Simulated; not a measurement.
Structure relaxation of TiRu3

All numbers below come from DFT PBE, scalar-relativistic, plane waves, PAW. Cutoff 420 eV, Γ-centred k mesh, Gaussian smearing, no spin polarisation in the final step.

A relaxed cell is given with its space group left out.

```
Ti Ru
1.0
     0.00000    3.07032    3.07032
     3.07032    0.00000    3.07032
     3.07032    3.07032    0.00000
Ti Ru
1 3
Direct
  0.00000 0.00000 0.00000
  0.50000 0.50000 0.50000
  0.25000 0.25000 0.25000
  0.75000 0.75000 0.75000
```

Formation energies are uncorrected and refer to the elements' standard structures at the same level.

Q: What space group does it have?

A: Fm-3m (No. 225). Conventional cell: a = 6.141 Å. Ti is coordinated by 8 Ru at 2.66 Å and 6 Ru at 3.07 Å; around Ru on Wyckoff site b (1 atom of the primitive cell) lie 8 Ru at 2.66 Å and 6 Ti at 3.07 Å; Ru on Wyckoff site c (2 atoms of the primitive cell) is coordinated by 4 Ru at 2.66 Å, 4 Ti at 2.66 Å and 6 Ru at 3.07 Å.

Q: What is its formation energy per atom?

A: 0.04 eV/atom.

Q: Is it a metal?

A: Yes, bands cross the Fermi level on the 14×14×14 mesh.

The final run used a 14×14×14 mesh on its 4-atom cell and 0.10 eV smearing. For metals, differences of a few meV/atom aren't resolved. The cell came from a trial start, so TiRu3 may not exist in this structure.

Cost: 3 runs of about 0.89 core-minutes in all, on Arm Neoverse V2 (shared hosts).